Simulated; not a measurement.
A run for the program: R-B3LYP/def2-TZVPPD on PH3 (SMILES P) with ghost functions, monomers drawn apart or pushed together. Files ending in .json are basis or fitting sets from the Basis Set Exchange.

Input:
```yaml
crystal:
  periodic: [false, false, false]
  atoms:
    - {symbol: P, position_ang: [-0.45874162, 0.10216206, 0.23450807]}
    - {symbol: H, position_ang: [0.05374564, -1.06701179, -0.37814105]}
    - {symbol: H, position_ang: [-1.74795091, -0.02484158, -0.33713216]}
    - {symbol: H, position_ang: [0.02511990, 0.97796109, -0.76738349]}
basis:
  gaussian:
    orbitals: def2-TZVPPD.json
    ghost_atoms:
      - {symbol: I, position_ang: [0.35113458, 1.26220981, 6.34921471]}
      - {symbol: H, position_ang: [0.14127756, 0.96184539, 4.76018209]}
hamiltonian:
  xc: {name: B3LYP}
scf: {lower_state_search: off}
```

Program output:

```
WARN dft: RAYON_NUM_THREADS=2 ignored (pool sized by the plan → 2); use --threads N
Functional definition: B3LYP
these checks for a lower state are left out or cut short: stability, starts, cluster_reference, orbital_swaps, neighbouring_geometries, increment
integrals: 0.06 GiB planned
902 factors; their error is unknown
mean field: 0.55 GiB planned
mean field evaluation 1: about -9337.7914 eV, gradient 1.3e1 eV
mean field evaluation 2: about -9338.0656 eV, gradient 1.1e1 eV
mean field evaluation 4: about -9338.3333 eV, gradient 3.5e-1 eV
mean field evaluation 8: about -9338.3413 eV, gradient 3.9e-3 eV
mean field -9338.34133650 eV, -343.1777143613 hartree, gradient 2.3e-6 eV, S^2 0.000000; 0 other end points of the search recorded, 0 dependent functions left out
reference -9338.34156461 eV, -343.1777227442 hartree; 9, 9 occupied and 166, 166 virtual orbitals, 902 factors
Total energy: -9338.34156461 eV, -343.1777227442 hartree
Checks for a lower state left out: stability, starts, cluster_reference, orbital_swaps, neighbouring_geometries, increment
```

The calculation finished and met its thresholds.

Cost: roughly 1.8 core-seconds.
